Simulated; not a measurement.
`CC(C)CF` → `CCCF` + `[CH2]` (triplet) at 298.15 K and 1 bar (formal loss of a carbene).

Calculated with an electronic-structure code (gas phase, PBE0-D4/def2-TZVP geometries, no zero-point term in ΔE). CCSD(T)/CBS adds triple-zeta CCSD(T) − MP2 to the extrapolated MP2 energy (def2 sets, frozen cores). This one scheme is used for every species. Triplets are unrestricted, without spin–orbit coupling. One conformer a species, not always the lowest.

```
          species  CCSD(T)/CBS energy (Eh)  H − E (kJ/mol)  S (J/(mol·K))
        `CC(C)CF`               -257.42520           346.8          322.2
           `CCCF`               -218.16231           269.7          294.6
`[CH2]` (triplet)                -39.09499            55.4          195.3
```

H − E and S are ideal-gas, rigid-rotor, harmonic terms from PBE0-D4/def2-TZVP, for one conformer and one mirror image of each species, with the whole ground term of open shells counted as degenerate. 1 Eh = 2625.50 kJ/mol, R = 8.31446 J/(mol·K).

Q: By hand: ΔE, ΔH, ΔS and ΔG.

A: ΔE = (-218.16231) + (-39.09499) − (-257.42520) = 0.16790 Eh = 440.8 kJ/mol. Δ(H − E) = 269.7 + 55.4 − 346.8 = -21.7, so ΔH = 419.1 kJ/mol. ΔS = 294.6 + 195.3 − 322.2 = 167.7 J/(mol·K). ΔG = 419.1 − 298.15 × (167.7)/1000 = 369.1 kJ/mol.

Q: By hand: the equilibrium constant, and the temperature at which ΔG would vanish if ΔH and ΔS stayed fixed.

A: log₁₀ K = −ΔG/(RT ln 10) = -64.7. ΔG = 0 at ΔH/ΔS = 2499 K.

The number of gas molecules changes by +1, which sets the sign of ΔS. A doubt of 5 kJ/mol in ΔE shifts log₁₀ K by 0.9 here. Other conformers and mirror images would add mixing entropy, several J/(mol·K) or more a flexible species. A triplet takes part, so the spin changes. These are equilibria of isolated gas molecules and say nothing of rates. Largest T1 diagnostic: 0.011 (customary marks: 0.02 for closed shells, 0.045 for open ones).

Wall-clock times of runs on species here (3 to 14 atoms): PBE0-D4/def2-TZVP relaxation (3 runs), 2.4 to 19 s each; PBE0-D4/def2-TZVP vibrational analysis (3 runs), 1.9 s to 3.3 min each. They ran on 2 to 4 threads of various AMD EPYC, Arm Neoverse and Intel Xeon processors. The hosts were shared, and the program was a development build.
